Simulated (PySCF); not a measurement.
C4H8O2.
Z-matrix (Å and degrees, GFN2-xTB geometry), rows numbered from 1:
```
C 
C   1  1.5221
C   2  1.5115  1  111.92
O   3  1.2009  2  126.08  1    -0.11
O   3  1.3427  2  110.52  1   179.89
C   5  1.4210  3  116.14  2  -179.93
H   1  1.0868  2  110.24  3    59.56
H   1  1.0868  2  110.25  3   -59.63
H   1  1.0870  2  110.36  3   179.96
H   2  1.0920  1  111.01  3  -120.38
H   2  1.0920  1  111.05  3   120.40
H   6  1.0868  5  106.23  3  -179.85
H   6  1.0920  5  110.28  3    60.24
H   6  1.0920  5  110.32  3   -59.95
```

Computed, not measured: PBE0/def2-SVPD in PySCF (dipole) on a GFN2-xTB geometry, gas phase.

Take the most abundant isotopes and a rigid rotor. The values belong to one conformer with, in the numbering `[CH3:1][CH2:2][C:3](=[O:4])[O:5][CH3:6]`, C1–C2–C3–O4 0°, C2–C3–O5–C6 180°.

Problem. Give the principal moments of inertia and the rotational constants in MHz.

Solution. Ia = 52.70, Ib = 233.66, Ic = 276.95 u·Å²; 505379 MHz·u·Å²/I gives A = 9591, B = 2163, C = 1825 MHz.

Problem. Classify the top.

Solution. A near-prolate asymmetric top; Ray's κ = -0.913.

Problem. Is it planar, by Δ = Ic − Ia − Ib?

Solution. Not planar: Δ = Ic − Ia − Ib = -9.41 u·Å². For a rigid frame Δ = −2 Σ m c², so Σ m c² = 4.71 u·Å² lies off the ab plane, practically all of it from hydrogen. The atom farthest from that plane is 0.89 Å away.

Problem. Give the other two planar moments, Paa and Pbb, and the rms extents of the mass along the axes.

Solution. Paa = Σ m a² = (Ib + Ic − Ia)/2 = 228.96 and Pbb = Σ m b² = (Ia + Ic − Ib)/2 = 47.99 u·Å². With the mass M = 88.05 u, the rms extents √(P/M) along a, b and c are 1.61, 0.74, 0.23 Å.

Problem. Give the coordinates in the principal-axis frame, origin at the centre of mass.

Solution. The sense of each axis is arbitrary; atoms in the order of the calculation.
```json
{"atom": "C1", "mass (u)": "12.000", "a (Å)": "-2.493", "b (Å)": "0.070", "c (Å)": "0.001"}
{"atom": "C2", "mass (u)": "12.000", "a (Å)": "-1.228", "b (Å)": "-0.776", "c (Å)": "-0.001"}
{"atom": "C3", "mass (u)": "12.000", "a (Å)": "0.021", "b (Å)": "0.077", "c (Å)": "-0.001"}
{"atom": "O4", "mass (u)": "15.995", "a (Å)": "0.057", "b (Å)": "1.277", "c (Å)": "-0.001"}
{"atom": "O5", "mass (u)": "15.995", "a (Å)": "1.118", "b (Å)": "-0.696", "c (Å)": "0.000"}
{"atom": "C6", "mass (u)": "12.000", "a (Å)": "2.365", "b (Å)": "-0.014", "c (Å)": "0.001"}
{"atom": "H7", "mass (u)": "1.008", "a (Å)": "-2.520", "b (Å)": "0.709", "c (Å)": "-0.877"}
{"atom": "H8", "mass (u)": "1.008", "a (Å)": "-2.519", "b (Å)": "0.706", "c (Å)": "0.882"}
{"atom": "H9", "mass (u)": "1.008", "a (Å)": "-3.374", "b (Å)": "-0.568", "c (Å)": "0.001"}
{"atom": "H10", "mass (u)": "1.008", "a (Å)": "-1.189", "b (Å)": "-1.421", "c (Å)": "-0.881"}
{"atom": "H11", "mass (u)": "1.008", "a (Å)": "-1.187", "b (Å)": "-1.424", "c (Å)": "0.877"}
{"atom": "H12", "mass (u)": "1.008", "a (Å)": "3.132", "b (Å)": "-0.783", "c (Å)": "-0.001"}
{"atom": "H13", "mass (u)": "1.008", "a (Å)": "2.452", "b (Å)": "0.613", "c (Å)": "0.891"}
{"atom": "H14", "mass (u)": "1.008", "a (Å)": "2.452", "b (Å)": "0.619", "c (Å)": "-0.884"}
```

Problem. List the rotational levels J(Ka,Kc) to J = 4 (K).

Solution. Above 0(0,0), as E/k:
J = 1: 1(0,1) 0.191, 1(1,1) 0.548, 1(1,0) 0.564
J = 2: 2(0,2) 0.574, 2(1,2) 0.914, 2(1,1) 0.963, 2(2,1) 2.032, 2(2,0) 2.033
J = 3: 3(0,3) 1.146, 3(1,3) 1.464, 3(1,2) 1.561, 3(2,2) 2.607, 3(2,1) 2.609, 3(3,1) 4.430, 3(3,0) 4.430
J = 4: 4(0,4) 1.906, 4(1,4) 2.196, 4(1,3) 2.358, 4(2,3) 3.372, 4(2,2) 3.380, 4(3,2) 5.196, 4(3,1) 5.197, 4(4,1) 7.748, 4(4,0) 7.748
The levels of one J sum to (2J + 1)J(J + 1)(A + B + C)/3.

Problem. Predict some low-J microwave lines.

Solution. The dipole components are |μa| = 0.47 D, |μb| = 1.73 D, |μc| = 0.00 D; the mirror of this Cs structure is the ab plane, so μc vanishes by symmetry and there are no c-type lines. Intensities carry the squares of the components, which stand as 0.07 : 1.00 (a : b). Some lines, for components of 0.1 D or more:

| type | branch | J(Ka,Kc) | MHz | lower level (cm⁻¹) |
| --- | --- | --- | --- | --- |
| a | Q | 1(1,0) ← 1(1,1) | 338 | 0.381 |
| b | R | 2(0,2) ← 1(1,1) | 536 | 0.381 |
| a | Q | 2(1,1) ← 2(1,2) | 1014 | 0.636 |
| a | R | 1(0,1) ← 0(0,0) | 3988 | 0.000 |
| a | R | 2(1,2) ← 1(1,1) | 7637 | 0.381 |
| b | Q | 1(1,0) ← 1(0,1) | 7766 | 0.133 |
| a | R | 2(0,2) ← 1(0,1) | 7964 | 0.133 |
| b | Q | 2(1,1) ← 2(0,2) | 8115 | 0.399 |
| a | R | 2(1,1) ← 1(1,0) | 8313 | 0.392 |
| b | R | 1(1,1) ← 0(0,0) | 11415 | 0.000 |
| b | R | 2(1,2) ← 1(0,1) | 15065 | 0.133 |
| b | Q | 2(2,0) ← 2(1,1) | 22295 | 0.669 |
| b | Q | 2(2,1) ← 2(1,2) | 23297 | 0.636 |
| b | R | 2(2,1) ← 1(1,0) | 30597 | 0.392 |
| b | R | 2(2,0) ← 1(1,1) | 30946 | 0.381 |

Problem. Estimate the classical rotational partition function at 100 K, 298.15 K and 500 K.

Solution. Point group Cs, symmetry number σ = 1; q = (√π/σ)·√((kT/h)³/(ABC)), k/h = 20836.6 MHz/K: 27400 at 100 K, 141000 at 298.15 K, 306000 at 500 K.

No GFN2-xTB frequencies stand behind this structure, so it isn't proved a minimum. Constants of a rigid frame at the computed geometry: no zero-point averaging, no centrifugal distortion. A rigid rotor knows nothing of internal rotation, which can split or shift real lines.

Run time: the TDDFT PBE0/def2-SVPD run behind this (14 atoms in its input) needed 27 s of wall time on one thread (processor not recorded).
